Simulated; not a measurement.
Input file for the program: R-PBE0/def2-TZVPPD on CH2O (SMILES C=O) with ghost functions. Files ending in .json are basis or fitting sets from the Basis Set Exchange.

Input:
```yaml
crystal:
  periodic: [false, false, false]
  atoms:
    - {symbol: C, position_ang: [-0.33213211, -0.10086546, -0.01567939]}
    - {symbol: O, position_ang: [0.64597051, -0.71396437, 0.31739458]}
    - {symbol: H, position_ang: [-0.54541780, 0.11585582, -1.07976486]}
    - {symbol: H, position_ang: [-1.06458301, 0.27577816, 0.71961310]}
basis:
  gaussian:
    orbitals: def2-TZVPPD.json
    ghost_atoms:
      - {symbol: F, position_ang: [-0.07304202, 0.77836557, 3.24697351]}
      - {symbol: C, position_ang: [0.00293579, -0.57225547, 3.43976484]}
      - {symbol: F, position_ang: [-1.20562991, -1.11334447, 3.10295023]}
      - {symbol: H, position_ang: [0.18326826, -0.76075921, 4.49892568]}
      - {symbol: H, position_ang: [0.76084123, -0.97504861, 2.77065118]}
hamiltonian:
  xc: {name: PBE0}
scf: {lower_state_search: off}
```

The head of its log:

```
WARN dft: RAYON_NUM_THREADS=1 ignored (pool sized by the plan → 1); use --threads N
Functional definition: PBE0
these checks for a lower state are left out or cut short: stability, starts, cluster_reference, orbital_swaps, neighbouring_geometries, increment
integrals: 0.16 GiB planned
1120 factors; their error is unknown
mean field: 1.43 GiB planned
mean field evaluation 1: about -3110.7216 eV, gradient 4.0e1 eV
mean field evaluation 2: about -3104.9877 eV, gradient 6.9e1 eV
```

Question: Give the final energy of this run.

Answer: -114.4201 hartree.
